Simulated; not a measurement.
in.yaml

```yaml
crystal:
  periodic: [false, false, false]
  atoms:
    - {symbol: N, position_ang: [-1.791442, -0.011611, -0.018072]}
    - {symbol: H, position_ang: [-2.088722, 0.956222, -0.018071]}
    - {symbol: H, position_ang: [-2.088721, -0.413910, 0.862188]}
    - {symbol: H, position_ang: [-0.849442, -0.011611, -0.018072]}
    - {symbol: S, position_ang: [0.940558, -0.011610, -0.018072]}
basis:
  gaussian: {orbitals: def2-mTZVP}
magnetization: {spin_polarized: false, initial_magnetization: 2}
correlation: {active_space: {window: {electrons: 4, orbitals: 4}, states: [{multiplicity: 3, weights: [1, 1]}], root: 5}}
accuracy: high
```

```sh
$ dft run in.yaml --threads 1 --pin off --events-out ev --progress --plain --max-ram 2393MiB
```

Problem. How does this run end?

Solution. Refused. The input was made wrong on purpose (root beyond the states), so the run isn't a sound calculation of what was asked.
```
Error: the active space averages no state 5, counted from zero
```

The calculation behind this (5 atoms in its input) lasted 0.03 s of wall time on one thread of Arm Neoverse V2. The host was shared with other jobs. The program was a development build.
